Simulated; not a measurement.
Equilibrium volume per atom of omega Ti (model structure) at several levels of theory

No measured value is used here.

```tsv
level (code)	value (Å³/atom)
LDA	15.86
PBE	17.16
PBEsol	16.48
PBE-D3(BJ)	16.26
PBE-D4	16.87
rVV10	17.19
r²SCAN	17.02
r²SCAN-D4	16.93
r²SCAN+rVV10	16.88
```

The crystal itself was run without spin with LDA, PBE, PBEsol, PBE-D3(BJ), PBE-D4, rVV10, r²SCAN, r²SCAN-D4, r²SCAN+rVV10; a magnetic state was not tried in these runs. The program's density-functional and Hartree–Fock values are scalar-relativistic unless marked +SOC, with PAW data made under PBE.

A model structure was made by putting elements into a prototype or built by hand; it is no filed structure, need not be a known phase, and can be a saddle point held by its symmetry.

The program is a first-principles code.
